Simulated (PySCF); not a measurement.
# SiO with other numerical set-ups, part 2 of 2

PySCF 2.14.0; each run moves one setting of the base script, with the edits that it forces. The steps go on from the part before.

**6. Density fitting auto**

Edit 4 changes density fitting: none → auto.

input.py reads:

```python
from pyscf import gto, scf, cc

mol = gto.M(
    atom='Si 0 0 0; O 0 0 1.621',
    basis='crenbl',
    ecp={'Si': 'crenbl', 'O': 'crenbl'},
    charge=0,
    spin=0,
    verbose=4,
)
mf = scf.RHF(mol)
mf = mf.density_fit()
mf.kernel()
mycc = cc.CCSD(mf)
mycc.kernel()
mycc.ccsd_t()
mf.dip_moment()
print('orbital energies (hartree):', mf.mo_energy[..., max(0, mol.nelec[1]-3):mol.nelec[0]+3].round(4))
```

The run is started by

```sh
$ OMP_NUM_THREADS=1 python input.py
```

Standard output:

```text
[... 20 set-up lines left out, the same as in an earlier log ...]
******** <class 'pyscf.df.df_jk.DFRHF'> ********
method = DFRHF
[... 10 set-up lines left out, the same as in an earlier log ...]
direct_scf = False
[... 2 set-up lines left out, the same as in an earlier log ...]
******** <class 'pyscf.df.df.DF'> ********
auxbasis = None
ETB for Si: l = 0, exps = 0.17248 * 2^n , n = 0..7
ETB for Si: l = 1, exps = 0.17489311936151175 * 2^n , n = 0..6
ETB for Si: l = 2, exps = 0.17734 * 2^n , n = 0..6
ETB for O: l = 0, exps = 0.3956 * 2^n , n = 0..5
ETB for O: l = 1, exps = 0.4331206760245925 * 2^n , n = 0..5
ETB for O: l = 2, exps = 0.4742 * 2^n , n = 0..5
[... 1 set-up line left out, the same as in an earlier log ...]
WARN: Even tempered Gaussians are generated as DF auxbasis for  Si O
[... 1 set-up line left out, the same as in an earlier log ...]
init E= -10.8989971244769
  HOMO = -0.342707181299743  LUMO = -0.0316845384930112  gap/eV = 8.46336
cycle= 1 E= -19.2252037114907  delta_E= -8.33  |g|= 0.883  |ddm|= 1.87
  HOMO = -0.260647744285819  LUMO = 0.039268546052499  gap/eV = 8.16114
cycle= 2 E= -18.9974585633148  delta_E= 0.228  |g|= 1.35  |ddm|= 1.46
  HOMO = -0.434078504617526  LUMO = 0.0136605142178038  gap/eV = 12.18360
cycle= 3 E= -19.4105486699249  delta_E= -0.413  |g|= 0.0542  |ddm|= 0.903
  HOMO = -0.433013991422164  LUMO = 0.0274272449995937  gap/eV = 12.52924
cycle= 4 E= -19.4115716579482  delta_E= -0.00102  |g|= 0.00695  |ddm|= 0.0734
  HOMO = -0.432453024659499  LUMO = 0.0287238433023714  gap/eV = 12.54926
cycle= 5 E= -19.4116030475318  delta_E= -3.14e-05  |g|= 0.00136  |ddm|= 0.0195
  HOMO = -0.432644549840559  LUMO = 0.0283964610674096  gap/eV = 12.54556
cycle= 6 E= -19.411604133123  delta_E= -1.09e-06  |g|= 0.00051  |ddm|= 0.00351
  HOMO = -0.43255386937033  LUMO = 0.0284224814025188  gap/eV = 12.54381
cycle= 7 E= -19.4116042956932  delta_E= -1.63e-07  |g|= 0.000152  |ddm|= 0.00113
  HOMO = -0.432508064908839  LUMO = 0.0284199739041474  gap/eV = 12.54249
cycle= 8 E= -19.4116043237036  delta_E= -2.8e-08  |g|= 1.98e-05  |ddm|= 0.000574
  HOMO = -0.432503269787228  LUMO = 0.0284182597412072  gap/eV = 12.54231
cycle= 9 E= -19.4116043239233  delta_E= -2.2e-10  |g|= 1.06e-06  |ddm|= 4.34e-05
  HOMO = -0.432503449006085  LUMO = 0.0284183727105192  gap/eV = 12.54232
Extra cycle  E= -19.411604323924  delta_E= -7.25e-13  |g|= 4.69e-07  |ddm|= 2.35e-06
converged SCF energy = -19.411604323924

******** <class 'pyscf.cc.dfccsd.RCCSD'> ********
CC2 = 0
CCSD nocc = 5, nmo = 32
max_cycle = 50
direct = 0
conv_tol = 1e-07
conv_tol_normt = 1e-05
diis_space = 6
diis_start_cycle = 0
diis_start_energy_diff = 1e+09
Init t2, MP2 energy = -19.6371618412799  E_corr(MP2) -0.225557517355923
Init E_corr(RCCSD) = -0.22555751735603
cycle = 1  E_corr(RCCSD) = -0.1890248675168  dE = 0.0365326498  norm(t1,t2) = 0.134558
cycle = 2  E_corr(RCCSD) = -0.219546785474931  dE = -0.030521918  norm(t1,t2) = 0.0767765
cycle = 3  E_corr(RCCSD) = -0.211924455224106  dE = 0.00762233025  norm(t1,t2) = 0.0611767
cycle = 4  E_corr(RCCSD) = -0.213053639774058  dE = -0.00112918455  norm(t1,t2) = 0.0107
cycle = 5  E_corr(RCCSD) = -0.213851786349985  dE = -0.000798146576  norm(t1,t2) = 0.00269453
cycle = 6  E_corr(RCCSD) = -0.213703078660743  dE = 0.000148707689  norm(t1,t2) = 0.000808917
cycle = 7  E_corr(RCCSD) = -0.213652808628269  dE = 5.02700325e-05  norm(t1,t2) = 0.000308496
cycle = 8  E_corr(RCCSD) = -0.213656708223497  dE = -3.89959523e-06  norm(t1,t2) = 9.9249e-05
cycle = 9  E_corr(RCCSD) = -0.213648341099967  dE = 8.36712353e-06  norm(t1,t2) = 4.34312e-05
cycle = 10  E_corr(RCCSD) = -0.213649287919416  dE = -9.46819449e-07  norm(t1,t2) = 1.18692e-05
cycle = 11  E_corr(RCCSD) = -0.213649476422578  dE = -1.88503163e-07  norm(t1,t2) = 2.70535e-06
cycle = 12  E_corr(RCCSD) = -0.213649555573734  dE = -7.91511558e-08  norm(t1,t2) = 6.67751e-07
RCCSD converged
E(RCCSD) = -19.62525387949776  E_corr = -0.2136495555737341
RCCSD(T) correction = -0.0144301954984468
Dipole moment(X, Y, Z, Debye):  0.00000,  0.00000, -4.40483
orbital energies (hartree): [-0.4516 -0.4516 -0.4325  0.0284  0.0284  0.1432]
```

Run time: 1.4 s. Hardware: 1 thread of Arm Neoverse V2, shared host.

This run: E(SCF) = -19.411604 Eh (+0.0165 eV from the base), 9 cycles, E(CCSD) − E(SCF) = -0.21365 Eh, (T) = -0.01443 Eh, μ = 4.40 D (of the SCF density).

**7. Aug-cc-pvdz (core potential off)**

Edit 5 changes basis set: crenbl → aug-cc-pvdz; core potential: on → off. The core potential changes with it: totals don't compare.

input.py reads:

```python
from pyscf import gto, scf, cc

mol = gto.M(
    atom='Si 0 0 0; O 0 0 1.621',
    basis='aug-cc-pvdz',
    charge=0,
    spin=0,
    verbose=4,
)
mf = scf.RHF(mol)
mf.kernel()
mycc = cc.CCSD(mf)
mycc.kernel()
mycc.ccsd_t()
mf.dip_moment()
print('orbital energies (hartree):', mf.mo_energy[..., max(0, mol.nelec[1]-3):mol.nelec[0]+3].round(4))
```

The run is started by

```sh
$ OMP_NUM_THREADS=1 python input.py
```

Standard output:

```text
[... 15 set-up lines left out, the same as in an earlier log ...]
number of NR pGTOs = 85
number of NR cGTOs = 50
basis = aug-cc-pvdz
[... 18 set-up lines left out, the same as in an earlier log ...]
init E= -363.484527119166
  HOMO = -0.33655204507081  LUMO = -0.0269047362287449  gap/eV = 8.42593
cycle= 1 E= -363.628094578112  delta_E= -0.144  |g|= 0.782  |ddm|= 1.33
  HOMO = -0.273598244377561  LUMO = -0.00337159227353168  gap/eV = 7.35324
cycle= 2 E= -363.523825719239  delta_E= 0.104  |g|=  1.1  |ddm|= 1.41
  HOMO = -0.438249663228314  LUMO = 0.000466205928913435  gap/eV = 11.93807
cycle= 3 E= -363.788814839195  delta_E= -0.265  |g|= 0.0422  |ddm|= 0.707
  HOMO = -0.437102204736276  LUMO = 0.0115625765608549  gap/eV = 12.20879
cycle= 4 E= -363.78990387568  delta_E= -0.00109  |g|= 0.0107  |ddm|= 0.127
  HOMO = -0.437888807004776  LUMO = 0.0120474798675581  gap/eV = 12.24339
cycle= 5 E= -363.789986310517  delta_E= -8.24e-05  |g|= 0.00258  |ddm|= 0.0332
  HOMO = -0.437855081276302  LUMO = 0.0119441172376359  gap/eV = 12.23966
cycle= 6 E= -363.78998965917  delta_E= -3.35e-06  |g|= 0.000694  |ddm|= 0.00546
  HOMO = -0.437885241407919  LUMO = 0.0118939024503703  gap/eV = 12.23911
cycle= 7 E= -363.789989867314  delta_E= -2.08e-07  |g|= 0.000149  |ddm|= 0.000976
  HOMO = -0.437841713938558  LUMO = 0.0119076984583116  gap/eV = 12.23830
cycle= 8 E= -363.789989891841  delta_E= -2.45e-08  |g|= 5.8e-05  |ddm|= 0.000446
  HOMO = -0.437832167535557  LUMO = 0.0119049361360679  gap/eV = 12.23797
cycle= 9 E= -363.789989895331  delta_E= -3.49e-09  |g|= 1.5e-05  |ddm|= 0.000253
  HOMO = -0.437829457190155  LUMO = 0.0119042359551538  gap/eV = 12.23788
cycle= 10 E= -363.789989895434  delta_E= -1.03e-10  |g|= 1.82e-06  |ddm|= 5e-05
  HOMO = -0.437829370623891  LUMO = 0.0119041567876333  gap/eV = 12.23787
Extra cycle  E= -363.789989895434  delta_E= -2.27e-13  |g|= 1.07e-06  |ddm|= 3.66e-06
converged SCF energy = -363.789989895434

******** <class 'pyscf.cc.ccsd.CCSD'> ********
CC2 = 0
CCSD nocc = 11, nmo = 50
max_cycle = 50
direct = 0
conv_tol = 1e-07
conv_tol_normt = 1e-05
diis_space = 6
diis_start_cycle = 0
diis_start_energy_diff = 1e+09
Init t2, MP2 energy = -364.102378988076  E_corr(MP2) -0.312389092641997
Init E_corr(CCSD) = -0.312389092642412
cycle = 1  E_corr(CCSD) = -0.289920960292417  dE = 0.0224681323  norm(t1,t2) = 0.112515
cycle = 2  E_corr(CCSD) = -0.314060740084266  dE = -0.0241397798  norm(t1,t2) = 0.0598989
cycle = 3  E_corr(CCSD) = -0.309557301656386  dE = 0.00450343843  norm(t1,t2) = 0.0508088
cycle = 4  E_corr(CCSD) = -0.311149185704535  dE = -0.00159188405  norm(t1,t2) = 0.011336
cycle = 5  E_corr(CCSD) = -0.311760858316573  dE = -0.000611672612  norm(t1,t2) = 0.00286676
cycle = 6  E_corr(CCSD) = -0.311697939091084  dE = 6.29192255e-05  norm(t1,t2) = 0.00132568
cycle = 7  E_corr(CCSD) = -0.311591508972296  dE = 0.000106430119  norm(t1,t2) = 0.000496148
cycle = 8  E_corr(CCSD) = -0.311596364973596  dE = -4.8560013e-06  norm(t1,t2) = 0.0001739
cycle = 9  E_corr(CCSD) = -0.311597859457722  dE = -1.49448413e-06  norm(t1,t2) = 6.0854e-05
cycle = 10  E_corr(CCSD) = -0.31159487191302  dE = 2.9875447e-06  norm(t1,t2) = 2.85483e-05
cycle = 11  E_corr(CCSD) = -0.311595227922471  dE = -3.56009451e-07  norm(t1,t2) = 6.38442e-06
cycle = 12  E_corr(CCSD) = -0.311595197722062  dE = 3.02004089e-08  norm(t1,t2) = 2.95273e-06
CCSD converged
E(CCSD) = -364.1015850931565  E_corr = -0.3115951977220624
CCSD(T) correction = -0.0163132177236452
Dipole moment(X, Y, Z, Debye): -0.00000, -0.00000, -4.25441
orbital energies (hartree): [-0.4509 -0.4509 -0.4378  0.0119  0.0119  0.0499]
```

Wall time 4.6 s (1 thread of Arm Neoverse V2, shared host).

Result: E(SCF) = -363.789990 Eh, 10 cycles, E(CCSD) − E(SCF) = -0.31160 Eh, (T) = -0.01631 Eh, μ = 4.25 D (of the SCF density).

**8. Side by side**

This closing draws on all 2 parts.

| run | E(SCF) (hartree) | from base (eV) | cycles | gap (eV) | SCF dipole (D) | functions | after the SCF |
| --- | --- | --- | --- | --- | --- | --- | --- |
| base | -19.412211 | 0 | 9 | 12.54 | 4.40 | 32 | CCSD(T) correlation -6.207 eV |
| Cartesian functions on | -19.412211 | 0.0000 | 9 | 12.54 | 4.40 | 32 | CCSD(T) correlation -6.207 eV |
| 6-31g* (core potential off) | -363.758088 | not comparable | 10 | 12.83 | 3.87 | 32 | CCSD(T) correlation -8.186 eV |
| 6-311++g** (core potential off) | -363.802335 | not comparable | 10 | 12.34 | 4.49 | 52 | CCSD(T) correlation -12.515 eV |
| density fitting auto | -19.411604 | +0.0165 | 9 | 12.54 | 4.40 | 32 | CCSD(T) correlation -6.206 eV |
| aug-cc-pvdz (core potential off) | -363.789990 | not comparable | 10 | 12.24 | 4.25 | 50 | CCSD(T) correlation -8.923 eV |

Wall time on 1 thread of Arm Neoverse V2, shared host, start-up included: base 0.94 s; Cartesian functions on 0.92 s; 6-31g* (core potential off) 1.3 s; 6-311++g** (core potential off) 5.5 s; density fitting auto 1.4 s; aug-cc-pvdz (core potential off) 4.6 s.

What this shows: With Cartesian functions on the SCF ends at the base energy. The basis has no d shells, so the Cartesian switch can't act. The dearest run is “6-311++g** (core potential off)”, at 5.5 s against 0.94 s.
